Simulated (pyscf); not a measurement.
O=Sn: (SMILES [O]=[Sn]) [singlet] + NH₃ (SMILES N) → H₂N–Sn:–OH (SMILES [NH2][Sn][OH]) [singlet], an addition across a multiple bond or ene-type step (singlet surface; H–N broken, N–Sn, H–O formed). Single points on ωB97X-D3(BJ)/def2-SVP structures (PySCF, gas phase). MP2 and CC: frozen core, UHF for open shells. ΔMP2 is the change of the MP2 total energy from the triple- to the quadruple-zeta basis. Energies in eV from the separated reactants.

Small-basis levels: PySCF, no dispersion term, spherical d functions. AM1 to PM7: differences of heats of formation from MOPAC. GFN2-xTB: tblite. Cost: rough CPU time at the saddle relative to B3LYP/6-31G*+LANL2DZ, from one job on a shared machine.

| level | barrier | reaction energy | cost |
|---|---|---|---|
| HF/6-31G*+LANL2DZ | 0.03 | -2.04 | 0.1 |
| SVWN5/6-31G*+LANL2DZ | -0.95 | -1.71 | 0.8 |
| BP86/6-31G*+LANL2DZ | -0.35 | -1.27 | 1 |
| B3LYP/LANL2DZ | -0.52 | -1.86 | 0.8 |
| B3LYP/6-31G*+LANL2DZ | -0.23 | -1.43 | 1 |
| M06-2X/6-31G*+LANL2DZ | -0.48 | -1.87 | 2 |
| B3LYP/6-311+G**+LANL2DZ | ___ | -1.51 | 2 |
| B3LYP/def2-SVP | ___ | -1.47 | 1 |
| GFN2-xTB | 0.34 | -1.39 | – |
| AM1 | -0.31 | -3.04 | – |
| PM6 | 0.34 | -1.27 | – |
| PM7 | -0.21 | -2.07 | – |
| CCSD(T)/def2-TZVPP + ΔMP2(QZVPP) | ___ | -1.41 | – |

Task: Complete the blanks.

Result: 
- B3LYP/6-311+G**+LANL2DZ, barrier: -0.07
- B3LYP/def2-SVP, barrier: -0.30
- CCSD(T)/def2-TZVPP + ΔMP2(QZVPP), barrier: -0.06

Against the last row the barrier runs from -0.89 (SVWN5/6-31G*+LANL2DZ) to +0.41 eV (GFN2-xTB). CCSD(T)/def2-TZVPP + ΔMP2(QZVPP) has limits of its own. On the reactant side the descent ends in an adduct with a N–Sn contact, 0.66 eV under the separated species and 0.38 eV under the saddle at ωB97X-D3(BJ)/def2-TZVP. At CCSD(T) the saddle lies under the separated reactants, which points to a path from their complex (located at ωB97X-D3(BJ) alone). What is counted as formed (N–Sn) is already present as a longer contact in the reactant adduct; forming that adduct is a step of its own. At ωB97X-D3(BJ) the barrier from the zero used here is -0.29 eV. One saddle was located; it need not be the lowest between these sides. The CCSD(T) − MP2 part came from the unnamed code, without density fitting, on the same reference. The largest closed-shell T1 diagnostic is 0.033, which may signal static correlation. The frozen core leaves the outer d or s,p core shells of the metals and heavy elements correlated in the MP2 and CC values, and def2-TZVPP describes them poorly, which can shift differences by a few kcal/mol. Elements past Kr carry the def2 core potentials, without spin-orbit coupling.
